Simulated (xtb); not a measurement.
singlet methylene (CH$_{2}$), singlet, at a GFN2-xTB geometry. Base run: GFN2-xTB (xtb 6.7.1).

Geometry (Å):
```xyz
3

C      0.0040     0.0012     0.1646
H      0.0003     0.8779    -0.5009
H     -0.0245    -0.8854    -0.4870
```
Charge 0, spin multiplicity 1.
All else is at xtb's defaults.
Base energy -2.96748 Eh.

Variants of this job, named by their change:

| change | ΔE vs base (eV) | SCF cycles | dipole (D) |
|---|---|---|---|
| base | 0.00 | 9 | 1.76 |
| charge = 0; multiplicity = 3 | 1.09 | 9 | 0.79 |
| charge = 1; multiplicity = 4 | 19.15 | 9 | - |
| charge = 2; multiplicity = 1 | 46.44 | 8 | - |
| charge = -1; multiplicity = 2 | -3.81 | 9 | - |
| charge = 1; multiplicity = 2 | 16.88 | 9 | - |
| charge = 0; multiplicity = 5 | 18.46 | 8 | 0.18 |

All states are at the same geometry, so the differences are vertical. In GFN-xTB differences between charges lack an empirical shift and aren't ionisation energies, and spin states lack spin polarisation.
